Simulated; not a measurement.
Results of PBE (PAW) for fcc Ni.

A relaxed, unreconstructed slab of the (110) face has 12 atoms, two equal faces of 8.763 Å² each and an energy of -70074.1576 eV. A bulk cell of 2 atoms with the same orientation and in-plane k mesh has -11679.4466 eV. Energies are extrapolated to zero smearing.

Settings: plane-wave cutoff 500 eV, 16×22×1 k mesh (along the axes of the cell as run), Fermi–Dirac smearing 0.1 eV, spin-polarised with parallel moments, scalar-relativistic PAW data made under PBE.

Worked out: γ = (E_slab − N E_bulk per atom)/2A = [-70074.1576 − 12 × (-11679.4466/2)]/(2 × 8.763) = 0.1439 eV/Å². With 16.022 J/m² per eV/Å² this is 2.31 J/m², or 1.26 eV per surface cell and face.

Note: a magnet's gap depends somewhat on the PAW data.
